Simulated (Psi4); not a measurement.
# C3H4F2 (SMILES C/C(F)=C\F) at CAM-B3LYP/6-31G(d) (spherical functions)

Aim: the vertical ionisation energy of C3H4F2 at CAM-B3LYP/6-31G* (spherical functions), from 2 runs. 

Program for the calculation: Psi4 1.11.

2 further runs of the same task are left out: 2 set aside as unsound or not needed.

## Step 1: The molecule

C3H4F2 has 9 atoms, charge 0, and is taken as a singlet. SMILES: `C/C(F)=C\F`. The coordinates come from a PBE0-D4/def2-TZVP relaxation.

Bond lengths: C1–C2 1.476 Å, C2–F3 1.346 Å, C2–C4 1.323 Å, C4–F5 1.339 Å, C1–H6 1.089 Å, C1–H7 1.093 Å, C1–H8 1.093 Å, C4–H9 1.082 Å. Some angles: C1–C2–F3 114.4°, C1–C2–C4 128.4°, F3–C2–C4 117.1°, C2–C4–F5 120.9°, C2–C1–H6 110.3°, C2–C1–H7 110.4°, C2–C1–H8 110.3°, C2–C4–H9 124.5°, F5–C4–H9 114.6°, H6–C1–H7 109.0°.

## Step 2: Energy and gradient at CAM-B3LYP/6-31G(d) (spherical functions)

The input, c3h4f2.xyz:

```xyz
9
C3H4F2
C     -0.083600    -0.905600    -0.707100
C      0.463600     0.193800     0.110900
F      1.803900     0.306600     0.067200
C     -0.190800     1.061800     0.864700
F     -1.525900     1.018200     0.962800
H     -1.168900    -0.934100    -0.623300
H      0.324300    -1.864700    -0.376800
H      0.189000    -0.770100    -1.757300
H      0.276900     1.847900     1.441900
```

The input, c3h4f2_ase.py:

```python
import numpy as np
from ase.calculators.psi4 import Psi4
from ase.io import read

a = read('c3h4f2.xyz')
calc = Psi4(atoms=a, method='cam-b3lyp', basis='6-31G*', memory='2200MB', num_threads=1, charge=0, multiplicity=1, label='calc')
calc.psi4.set_options({'puream': True, 'e_convergence': 1e-09, 'd_convergence': 1e-08, 'scf_type': 'pk', 'dft_radial_points': 99, 'dft_spherical_points': 590})
a.calc = calc

forces = a.get_forces()
print(f'energy: {a.get_potential_energy():.6f} eV')
print('forces / eV A^-1')
print(np.round(forces, 5))
```

Launch:

```bash
python c3h4f2_ase.py
```

calc.dat (excerpt; [...] marks lines left out):

```text
[...]
  Running in c1 symmetry.
[...]
  Nuclear repulsion =  172.975178843140895
[...]
  Multiplicity = 1
[...]
  Nalpha       = 20
  Nbeta        = 20
[...]
    Number of basis functions: 78
[...]
   @RKS iter   1:  -316.13491989829299   -4.65412e-01   6.18821e-03 DIIS/ADIIS
[...]
   @RKS iter  11:  -316.24729178667536   -2.89901e-12   9.33195e-09 DIIS
[...]
    Orbital Energies [Eh]
    ---------------------
    Doubly Occupied:
       1A    -24.773033     2A    -24.771130     3A    -10.339367
       4A    -10.327555     5A    -10.261004     6A     -1.299572
       7A     -1.294448     8A     -0.876822     9A     -0.792664
      10A     -0.662407    11A     -0.610868    12A     -0.589885
      13A     -0.550815    14A     -0.524828    15A     -0.513171
      16A     -0.477428    17A     -0.475323    18A     -0.462004
      19A     -0.422542    20A     -0.297176
[...]
  @RKS Final Energy:  -316.24729178667536
   => Energetics <=
    Nuclear Repulsion Energy =            172.9751788431408954
    One-Electron Energy =                -778.3485030960498534
    Two-Electron Energy =                 317.5211712086820626
    DFT Exchange-Correlation Energy =     -28.3951387424484096
    Empirical Dispersion Energy =           0.0000000000000000
    VV10 Nonlocal Energy =                  0.0000000000000000
    Total Energy =                       -316.2472917866753619
[...]
 Multipole Moments:
 ------------------------------------------------------------------------------------
     Multipole            Electronic (a.u.)      Nuclear  (a.u.)        Total (a.u.)
 ------------------------------------------------------------------------------------
 L = 1.  Multiply by 2.5417464519 to convert [e a0] to [Debye]
 Dipole X            :          0.7623733           -0.7884857           -0.0261125
 Dipole Y            :          3.3368756           -3.5230052           -0.1861295
 Dipole Z            :          2.5723300           -2.7174307           -0.1451007
 Magnitude           :                                                    0.2374453
[...]
  -Total Gradient:
     Atom            X                  Y                   Z
    ------   -----------------  -----------------  -----------------
       1        0.001792657972     0.002232302835     0.001667131292
       2       -0.000866324068    -0.003661018728    -0.002813706521
       3       -0.004150078742     0.000028669937     0.000430342697
       4       -0.002249976135     0.000002335679     0.000231951302
       5        0.005152361173     0.000364426516    -0.000222272639
       6        0.001452837886     0.000121222736    -0.000051177309
       7       -0.000276472183     0.001229611387     0.000019986126
       8       -0.000137583118     0.000284050972     0.001147241024
       9       -0.000708632952    -0.000587031155    -0.000398811963
[...]
```

Standard output:

```text
energy: -8605.527136 eV
forces / eV A^-1
[[-9.2180e-02 -1.1479e-01 -8.5730e-02]
 [ 4.4550e-02  1.8826e-01  1.4469e-01]
 [ 2.1341e-01 -1.4700e-03 -2.2130e-02]
 [ 1.1570e-01 -1.2000e-04 -1.1930e-02]
 [-2.6495e-01 -1.8740e-02  1.1430e-02]
 [-7.4710e-02 -6.2300e-03  2.6300e-03]
 [ 1.4220e-02 -6.3230e-02 -1.0300e-03]
 [ 7.0700e-03 -1.4610e-02 -5.8990e-02]
 [ 3.6440e-02  3.0190e-02  2.0510e-02]]
```

It took 16 s on 1 thread of Intel Xeon 6975P-C (Granite Rapids), shared host; peak memory 1.3 GiB.

## Step 3: The doublet cation: a single-point energy at UCAM-B3LYP/6-31G(d) (spherical functions)

The input, input.in:

```
memory 2.2 GB

molecule mol {
  1 2
  C     -0.083600    -0.905600    -0.707100
  C      0.463600     0.193800     0.110900
  F      1.803900     0.306600     0.067200
  C     -0.190800     1.061800     0.864700
  F     -1.525900     1.018200     0.962800
  H     -1.168900    -0.934100    -0.623300
  H      0.324300    -1.864700    -0.376800
  H      0.189000    -0.770100    -1.757300
  H      0.276900     1.847900     1.441900
  units angstrom
  symmetry c1
  no_reorient
  no_com
}

set globals {
  reference uks
  puream true
  e_convergence 1e-09
  d_convergence 1e-08
  scf_type pk
  dft_radial_points 99
  dft_spherical_points 590
  maxiter 100
}

E, wfn = energy('cam-b3lyp/6-31G*', return_wfn=True)
oeprop(wfn, 'LOWDIN_CHARGES', 'WIBERG_LOWDIN_INDICES', 'QUADRUPOLE', title='CAM-B3LYP')
```

Launch:

```bash
psi4 input.in input.out -n 1
```

input.out (excerpt; [...] marks lines left out):

```text
[...]
  Running in c1 symmetry.
[...]
  Nuclear repulsion =  172.975178843140867
[...]
  Multiplicity = 2
[...]
  Nalpha       = 20
  Nbeta        = 19
[...]
    Number of basis functions: 78
[...]
   @UKS iter   1:  -315.82285004448261   -1.53342e-01   5.28662e-03 DIIS/ADIIS
[...]
   @UKS iter  14:  -315.90290374324303   -3.18323e-12   4.95772e-09 DIIS
[...]
   @S^2 Observed:                7.519632841E-01
[...]
  @UKS Final Energy:  -315.90290374324303
   => Energetics <=
    Nuclear Repulsion Energy =            172.9751788431408670
    One-Electron Energy =                -767.2270284255012029
    Two-Electron Energy =                 306.4810737610728211
    DFT Exchange-Correlation Energy =     -28.1321279219554832
    Empirical Dispersion Energy =           0.0000000000000000
    VV10 Nonlocal Energy =                  0.0000000000000000
    Total Energy =                       -315.9029037432430300
[...]
 Multipole Moments:
 ------------------------------------------------------------------------------------
     Multipole            Electronic (a.u.)      Nuclear  (a.u.)        Total (a.u.)
 ------------------------------------------------------------------------------------
 L = 1.  Multiply by 2.5417464519 to convert [e a0] to [Debye]
 Dipole X            :         -6.0259393            6.1576726            0.1317333
 Dipole Y            :        -22.6995448           23.2477887            0.5482439
 Dipole Z            :        -17.6481158           18.0761753            0.4280594
 Magnitude           :                                                    0.7079265
 L = 2.  Multiply by 1.3450342976 to convert [e a0^2] to [Debye ang]
 Quadrupole XX       :       -209.0013878          190.6078631          -18.3935247
 Quadrupole XY       :         30.0887659          -29.9051842            0.1835817
[...]
```

Run time: 22 s. Hardware: 1 thread of Intel Xeon 6975P-C (Granite Rapids), shared host; peak memory 1.3 GiB.

## Step 4: Summary of results

At CAM-B3LYP/6-31G* (spherical functions):

| quantity | value |
| --- | --- |
| singlet C3H4F2: total energy | -316.24729 Eh |
| singlet C3H4F2: dipole moment | 0.60 D |
| singlet C3H4F2: HOMO energy | -8.09 eV |
| singlet C3H4F2: LUMO energy | 2.34 eV |
| singlet C3H4F2: HOMO–LUMO gap | 10.43 eV |
| singlet C3H4F2: largest force on an atom | 0.266 eV/Å |
| doublet cation: total energy | -315.90290 Eh |
| doublet cation: HOMO energy (highest over α and β) | -16.73 eV |
| doublet cation: LUMO energy (lowest over α and β) | -10.65 eV |
| doublet cation: ⟨S²⟩ | 0.752 |
| vertical ionisation energy (to the doublet cation) | 9.371 eV |

In words: The vertical ionisation energy comes to 9.37 eV (904 kJ/mol). The largest force (singlet C3H4F2) is 0.27 eV/Å: the shape isn't a stationary point for this species at this level. The negative HOMO energy of the first species, 8.09 eV, lies 1.28 eV below that difference.
